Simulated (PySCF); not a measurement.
# One shape, several levels: [N2H5]+ (SMILES N[NH3+])

Aim: a comparison of 6 runs (B2PLYP/STO-3G, B3LYP/STO-3G, PBE/STO-3G, PBE0/STO-3G, r2SCAN/STO-3G, CCSDTQ/STO-3G) of [N2H5]+. The job is set up through a Python script.

The results are computed with PySCF 2.14.0.

### Step 1. The molecule

[N2H5]+: 7 atoms, total charge +1, spin state singlet. SMILES: `N[NH3+]`. Geometry: relaxed at GFN2-xTB.

Bond lengths: N1–N2 1.428 Å, N1–H3 1.016 Å, N1–H4 1.016 Å, N2–H5 1.036 Å, N2–H6 1.036 Å, N2–H7 1.042 Å. Angles: N1–N2–H5 108.0°, N1–N2–H6 108.0°, N1–N2–H7 116.6°, N2–N1–H3 112.3°, N2–N1–H4 112.3°, H5–N2–H6 106.9°, H5–N2–H7 108.4°, H6–N2–H7 108.4°, H3–N1–H4 109.8°.

### Step 2. A single-point energy at B2PLYP/STO-3G (run 1)

job.py

```python
from pyscf import gto, dft, mp

system = gto.M(
    atom='''
N   -0.438190  -0.751510   0.037660
N    0.122150   0.559720  -0.036280
H   -0.219510  -1.215240   0.914850
H   -0.152390  -1.337080  -0.741980
H   -0.205920   0.998530  -0.915880
H   -0.267800   1.119300   0.743960
H    1.161650   0.626280  -0.002340
''',
    max_memory=1860,
    basis='sto-3g',
    spin=0,
    verbose=4,
    charge=1,
)

mf = dft.RKS(system)
mf.xc = '0.53*HF + 0.47*B88, 0.73*LYP'
mf.grids.level = 5
mf.conv_tol = 1e-10
mf.kernel()
if not mf.converged:
    mf = mf.newton().run(mf.mo_coeff, mf.mo_occ)

pt = mp.MP2(mf, frozen=2).run()
e_tot = mf.e_tot + 0.27 * pt.e_corr
print('PT2 part  %.8f' % (0.27 * pt.e_corr))
print(f'total energy: {e_tot:.8f} hartree')
```

The run is started by

```
$ OMP_NUM_THREADS=1 python job.py
```

The log of the run:

```text
PySCF version 2.14.0

[... 75 lines left out ...]
converged SCF energy = -110.567846423421
[... 1 line left out ...]
******** <class 'pyscf.mp.mp2.RMP2'> ********
nocc = 7, nmo = 13
frozen orbitals 2
E(RMP2) = -110.698222935589  E_corr = -0.13037651216771
E(SCS-RMP2) = -110.71228938487  E_corr = -0.144442961448478
E_corr(same-spin) = -0.0138563690224318
E_corr(oppo-spin) = -0.116520143145278
PT2 part  -0.03520166
total energy: -110.60304808 hartree
```

Wall time 2.7 s (1 thread of Arm Neoverse V1, shared host); peak memory 0.18 GiB.

### Step 3. The energy at B3LYP/STO-3G (run 2)

calc.py

```python
from pyscf import gto, dft

system = gto.M(
    atom='''
N     -0.828059    -1.420148     0.071167
N      0.230830     1.057718    -0.068559
H     -0.414814    -2.296471     1.728816
H     -0.287975    -2.526715    -1.402139
H     -0.389132     1.886948    -1.730762
H     -0.506069     2.115170     1.405881
H      2.195200     1.183498    -0.004422
''',
    basis='sto-3g',
    unit='bohr',
    verbose=4,
    charge=1,
    max_memory=1860,
)

ks = dft.RKS(system, xc='b3lyp')
ks.conv_tol = 1e-10
ks.grids.level = 5
ks.kernel()
if not ks.converged:
    ks = ks.newton().run(ks.mo_coeff, ks.mo_occ)

etot = ks.e_tot
print('E = %.10f Eh' % etot)
```

The run is started by

```
$ OMP_NUM_THREADS=1 python calc.py
```

The log of the run:

```text
PySCF version 2.14.0

[... 71 lines left out ...]
converged SCF energy = -110.775787380789
E = -110.7757873808 Eh
```

Run time: 2.8 s. Hardware: 1 thread of Arm Neoverse V1, shared host; peak memory 0.19 GiB.

Run 3 isn't shown in full; the table further down has it.

### Step 4. A single-point energy at PBE0/STO-3G (run 4)

calc.py

```python
from pyscf import gto, dft

system = gto.Mole()
system.atom = [
    ('N', (-0.438190, -0.751510, 0.037660)),
    ('N', (0.122150, 0.559720, -0.036280)),
    ('H', (-0.219510, -1.215240, 0.914850)),
    ('H', (-0.152390, -1.337080, -0.741980)),
    ('H', (-0.205920, 0.998530, -0.915880)),
    ('H', (-0.267800, 1.119300, 0.743960)),
    ('H', (1.161650, 0.626280, -0.002340)),
]
system.basis = 'sto-3g'
system.spin = 0
system.charge = 1
system.verbose = 4
system.max_memory = 1860
system.build()

mf = dft.RKS(system, xc='pbe0')
mf.grids.level = 5
mf.conv_tol = 1e-10
mf.kernel()
if not mf.converged:
    mf = mf.newton().run(mf.mo_coeff, mf.mo_occ)

energy = mf.e_tot
print(f'total energy: {energy:.8f} hartree')
```

The run is started by

```
$ OMP_NUM_THREADS=1 python calc.py
```

The log of the run:

```text
PySCF version 2.14.0

[... 70 lines left out ...]
converged SCF energy = -110.670076412323
total energy: -110.67007641 hartree
```

Wall time 2.5 s (1 thread of Arm Neoverse V1, shared host); peak memory 0.19 GiB.

Run 5 isn't shown in full; the table further down has it.

### Step 5. A single-point energy at CCSDTQ/STO-3G (run 6)

run.py

```python
from pyscf import gto, cc

mol = gto.M(
    atom='''
N       -0.438190      -0.751510       0.037660
N        0.122150       0.559720      -0.036280
H       -0.219510      -1.215240       0.914850
H       -0.152390      -1.337080      -0.741980
H       -0.205920       0.998530      -0.915880
H       -0.267800       1.119300       0.743960
H        1.161650       0.626280      -0.002340
''',
    verbose=3,
    max_memory=1860,
    charge=1,
    basis='sto-3g',
    spin=0,
)

mf = mol.RHF()
mf.conv_tol = 1e-10
mf.kernel()
if not mf.converged:
    mf = mf.newton().run(mf.mo_coeff, mf.mo_occ)

mycc = cc.CCSDTQ(mf, frozen=2)
mycc.kernel()
e_final = mycc.e_tot
print('Final energy', e_final)
```

The run is started by

```
$ OMP_NUM_THREADS=1 python run.py
```

The log of the run:

```text
converged SCF energy = -110.152548258465
_make_eris_incore_RCCSDTQ
RCCSDTQ converged
E(RCCSDTQ) = -110.2904938154344   E_corr = -0.1379455569692702
E_corr(same-spin) = -0.00893124729014232
E_corr(oppo-spin) = -0.129014309679128
Final energy -110.29049381543442
```

Wall time 23 s (1 thread of Arm Neoverse V1, shared host); peak memory 0.17 GiB.

### Step 6. Overview of the runs

```tsv
run	level	frozen core orbitals	integration grid	energy (Eh)	HOMO energy (eV)	LUMO energy (eV)	HOMO–LUMO gap (eV)	wall time
1	B2PLYP/STO-3G	2	5	-110.603048	-14.07	2.00	16.08	2.7 s
2	B3LYP/STO-3G	–	5	-110.775787	-11.86	-0.94	10.92	2.8 s
3	PBE/STO-3G	–	5	-110.640321	-10.17	-2.38	7.78	2.6 s
4	PBE0/STO-3G	–	5	-110.670076	-12.13	-0.46	11.66	2.5 s
5	r2SCAN/STO-3G	–	5	-110.728391	-10.68	-1.76	8.92	3.6 s
6	CCSDTQ/STO-3G	2	–	-110.290494	-17.18	6.22	23.39	23 s
```

### Step 7. Results

| quantity | value |
| --- | --- |
| run 6: total energy | -110.29049 Eh |
| run 6: HOMO energy (Hartree–Fock orbitals) | -17.18 eV |
| run 6: LUMO energy (Hartree–Fock orbitals) | 6.22 eV |
| run 6: HOMO–LUMO gap (Hartree–Fock orbitals) | 23.39 eV |
| run 6: correlation energy (2 core orbitals frozen) | -137.9 mEh |
| run 6: T1 diagnostic | 0.006 |

**Reading.** Over runs 1, 2, 3, 4, 5 the HOMO–LUMO gap runs from 7.78 eV (PBE/STO-3G) to 16.08 eV (B2PLYP/STO-3G). A double hybrid's value is that of its SCF part. Totals of different functionals can't be ranked against each other. In runs 1, 2, 3, 4, 5, 6 the basis is minimal, so the values are rough. All runs together took 37 s, the longest 23 s.
